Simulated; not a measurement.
**CH2NSi (SMILES N#C[SiH2]): levels of theory compared**

Wanted: a comparison of 6 runs (U-r2SCAN/STO-3G, UB2PLYP/STO-3G, UBHLYP/STO-3G, UBLYP/STO-3G, UPBE/STO-3G, USVWN5/STO-3G) of CH2NSi. 

The results are computed with an electronic-structure code.

74 further runs of the same task are left out: 5 that didn't finish, 69 set aside as unsound or not needed.

## Step 1: The structure to begin with

CH2NSi has 5 atoms, charge 0, and is taken as a doublet. As SMILES, `N#C[SiH2]`. The C2–N1 distance was set to 2.309 Å, away from the relaxed value. At this shape a bond of the SMILES string is far longer than usual.

Bond lengths: C2–Si3 1.830 Å, Si3–H4 1.480 Å, Si3–H5 1.480 Å. Angles: C2–Si3–H4 109.4°, C2–Si3–H5 109.4°, H4–Si3–H5 114.2°. A long bond or contact: N1–C2 2.309 Å.

## Step 2: A single-point energy at U-r2SCAN/STO-3G (run 1)

Contents of molecule.yaml:

```yaml
crystal:
  periodic: [false, false, false]
  atoms:
    - symbol: "N"
      position_ang: [1.517704, -1.813205, 2.440708]
    - symbol: C
      position_ang: [0.565900, -0.625200, 0.703900]
    - symbol: Si
      position_ang: [-0.092000, 0.267800, -0.751900]
    - symbol: H
      position_ang: [-1.455400, -0.223000, -1.053700]
    - symbol: H
      position_ang: [-0.010400, 1.726000, -0.511800]
basis:
  gaussian:
    orbitals: STO-3G
magnetization:
  spin_polarized: true
  initial_magnetization: 1
accuracy: high
hamiltonian:
  xc: r2scan
```

The run is started by

```sh
dft run molecule.yaml --threads 1 --pin off --max-ram 2610MiB --events-out events.jsonl --progress --plain --runs-dir runs
```

Standard output:

```text
Warning: RAYON_NUM_THREADS=1 ignored (pool sized by the plan → 1); use --threads N
Functional definition: r2SCAN
  name "r2SCAN"
  parameter k0 = 0.174
  parameter k1 = 0.065
  parameter a1 = 4.9479
  exchange = r2scan_x(k0 = k0, k1 = k1, a1 = a1)
  correlation = r2scan_c
357 factors; integrals over basis functions are off by at most 2.0e-8 eV
mean field evaluation 1: about -10273.2058 eV, gradient 5.1e1 eV
mean field evaluation 2: about -10018.4073 eV, gradient 6.6e1 eV
mean field evaluation 4: about -10209.5323 eV, gradient 6.6e1 eV
mean field evaluation 8: about -10299.1648 eV, gradient 3.3e0 eV
mean field evaluation 16: about -10301.3444 eV, gradient 9.6e-8 eV
mean field evaluation 32: about -10300.0271 eV, gradient 4.2e-4 eV
mean field -10301.34439385 eV, -378.5674239719 hartree, gradient 3.1e-8 eV, S^2 2.745821; 2 other end points of the search recorded, 0 dependent functions left out
reference -10301.34439460 eV, -378.5674239995 hartree; 15, 14 occupied and 6, 7 virtual orbitals, 357 factors
Total energy: -10301.34439460 eV, -378.5674239995 hartree
```

Run time: 11 s. Hardware: 1 thread of Arm Neoverse V1, shared host; peak memory 0.23 GiB.

## Step 3: A single-point energy at UB2PLYP/STO-3G (run 2)

Contents of in.yaml:

```yaml
crystal:
  periodic: [false, false, false]
  atoms:
    - symbol: "N"
      position_ang: [1.517704, -1.813205, 2.440708]
    - symbol: C
      position_ang: [0.565900, -0.625200, 0.703900]
    - symbol: Si
      position_ang: [-0.092000, 0.267800, -0.751900]
    - symbol: H
      position_ang: [-1.455400, -0.223000, -1.053700]
    - symbol: H
      position_ang: [-0.010400, 1.726000, -0.511800]
basis:
  gaussian:
    orbitals: STO-3G
magnetization:
  spin_polarized: true
  initial_magnetization: 1
hamiltonian:
  xc: {name: B2PLYP}
correlation:
  frozen_orbitals: {C: 1, H: 0, "N": 1, Si: 5}
accuracy: high
```

The run is started by

```sh
dft run in.yaml --threads 1 --pin off --max-ram 2610MiB --events-out events.jsonl --progress --plain --runs-dir runs
```

Standard output (excerpt; [...] marks lines left out):

```text
Warning: RAYON_NUM_THREADS=1 ignored (pool sized by the plan → 1); use --threads N
Functional definition: B2PLYP
  name "B2PLYP"
[...]
357 factors; integrals over basis functions are off by at most 2.0e-8 eV
[...]
mean field -10294.85012862 eV, -378.3287641267 hartree, gradient 2.2e-8 eV, S^2 3.134240; 3 other end points of the search recorded, 0 dependent functions left out
7 core orbitals not correlated: weight in the atoms' cores, before any rotation towards them, 1.000 or more for the frozen orbitals, at most 0.000 for the correlated occupied ones
reference -10294.85014723 eV, -378.3287648105 hartree; 8, 7 occupied and 6, 7 virtual orbitals, 357 factors
second order -2.00521431 eV of doubles, -0.00000000 eV of singles
Total energy: -10295.39155509 eV, -378.3486611825 hartree
```

It took 7.2 s on 1 thread of Arm Neoverse V1, shared host; peak memory 0.14 GiB.

Runs 3 to 4 aren't shown in full; the table further down has their settings and results.

## Step 4: The energy at UPBE/STO-3G (run 5)

Contents of molecule.yaml:

```yaml
crystal:
  periodic: [false, false, false]
  atoms:
    - {symbol: N, position_ang: [1.517704, -1.813205, 2.440708]}
    - {symbol: C, position_ang: [0.565900, -0.625200, 0.703900]}
    - {symbol: Si, position_ang: [-0.092000, 0.267800, -0.751900]}
    - {symbol: H, position_ang: [-1.455400, -0.223000, -1.053700]}
    - {symbol: H, position_ang: [-0.010400, 1.726000, -0.511800]}
basis:
  gaussian:
    orbitals: STO-3G
magnetization:
  spin_polarized: true
  initial_magnetization: 1
hamiltonian:
  xc: {name: PBE}
accuracy: high
```

The run is started by

```sh
dft run molecule.yaml --threads 1 --pin off --max-ram 2610MiB --events-out events.jsonl --progress --plain --runs-dir runs
```

Standard output:

```text
Warning: RAYON_NUM_THREADS=1 ignored (pool sized by the plan → 1); use --threads N
Functional definition: PBE
  name "PBE"
  parameter kappa = 0.804
  parameter beta = 0.06672455060314922
  exchange = pbe_x(kappa = kappa, mu = beta*pi^2/3)
  correlation = pbe_c(beta = beta)
357 factors; integrals over basis functions are off by at most 2.0e-8 eV
mean field evaluation 1: about -10269.2542 eV, gradient 5.1e1 eV
mean field evaluation 2: about -10008.9440 eV, gradient 6.4e1 eV
mean field evaluation 4: about -10244.0751 eV, gradient 6.5e1 eV
mean field evaluation 8: about -10294.3956 eV, gradient 4.3e0 eV
mean field evaluation 16: about -10295.0503 eV, gradient 8.7e-7 eV
mean field evaluation 32: about -10295.0503 eV, gradient 2.2e-2 eV
mean field evaluation 64: about -10294.0094 eV, gradient 1.9e-3 eV
mean field -10295.05027970 eV, -378.3361195433 hartree, gradient 1.4e-8 eV, S^2 2.287681; 4 other end points of the search recorded, 0 dependent functions left out
reference -10295.05028158 eV, -378.3361196122 hartree; 15, 14 occupied and 6, 7 virtual orbitals, 357 factors
Total energy: -10295.05028158 eV, -378.3361196122 hartree
```

Wall time 5.7 s (1 thread of Arm Neoverse V1, shared host); peak memory 0.13 GiB.

## Step 5: A single-point energy at USVWN5/STO-3G (run 6)

Contents of molecule.yaml:

```yaml
crystal:
  periodic: [false, false, false]
  atoms:
    - symbol: "N"
      position_ang: [1.517704, -1.813205, 2.440708]
    - symbol: C
      position_ang: [0.565900, -0.625200, 0.703900]
    - symbol: Si
      position_ang: [-0.092000, 0.267800, -0.751900]
    - symbol: H
      position_ang: [-1.455400, -0.223000, -1.053700]
    - symbol: H
      position_ang: [-0.010400, 1.726000, -0.511800]
basis:
  gaussian: {orbitals: STO-3G}
hamiltonian: {xc: {name: SVWN5}}
magnetization: {spin_polarized: true, initial_magnetization: 1}
accuracy: high
```

The run is started by

```sh
dft run molecule.yaml --threads 1 --pin off --max-ram 2610MiB --events-out events.jsonl --progress --plain --runs-dir runs
```

Standard output:

```text
Warning: RAYON_NUM_THREADS=1 ignored (pool sized by the plan → 1); use --threads N
Functional definition: SVWN5
  name "SVWN5"
  exchange = slater_x
  correlation = vwn5_c
357 factors; integrals over basis functions are off by at most 2.0e-8 eV
mean field evaluation 1: about -10223.0356 eV, gradient 5.0e1 eV
mean field evaluation 2: about -9963.2540 eV, gradient 6.6e1 eV
mean field evaluation 4: about -10191.3202 eV, gradient 6.6e1 eV
mean field evaluation 8: about -10245.7211 eV, gradient 2.6e0 eV
mean field evaluation 16: about -10247.0708 eV, gradient 8.4e-7 eV
mean field evaluation 32: about -10247.0708 eV, gradient 4.6e-2 eV
mean field evaluation 64: about -10244.1704 eV, gradient 1.6e1 eV
mean field -10247.07082912 eV, -376.5729072563 hartree, gradient 3.0e-8 eV, S^2 2.218228; 4 other end points of the search recorded, 0 dependent functions left out
reference -10247.07083088 eV, -376.5729073208 hartree; 15, 14 occupied and 6, 7 virtual orbitals, 357 factors
Total energy: -10247.07083088 eV, -376.5729073208 hartree
```

Wall time 2.1 s (1 thread of Arm Neoverse V1, shared host); peak memory 0.11 GiB.

## Step 6: All runs side by side

```tsv
run	level	frozen core orbitals	energy (Eh)	⟨S²⟩	wall time
1	U-r2SCAN/STO-3G	–	-378.567424	2.746	11 s
2	UB2PLYP/STO-3G	7	-378.348661	3.134	7.2 s
3	UBHLYP/STO-3G	–	-378.586078	3.038	6 s
4	UBLYP/STO-3G	–	-378.550443	2.193	6 s
5	UPBE/STO-3G	–	-378.336120	2.288	5.7 s
6	USVWN5/STO-3G	–	-376.572907	2.218	2.1 s
```

## Step 7: Outcome

```
           quantity          value
run 6: total energy  -376.57291 Eh
        run 6: ⟨S²⟩          2.218
```

Totals of different functionals can't be ranked against each other. In runs 1, 2, 3, 4, 5, 6 the basis is minimal, so the values are rough. Spin contamination of the reference: run 2 ⟨S²⟩ = 3.13, run 3 ⟨S²⟩ = 3.04, run 1 ⟨S²⟩ = 2.75, run 5 ⟨S²⟩ = 2.29, run 6 ⟨S²⟩ = 2.22, run 4 ⟨S²⟩ = 2.19. Where it is this large, the reference is a mixture of spin states, and values that rest on it are in doubt. All runs together took 38 s, the longest 11 s.
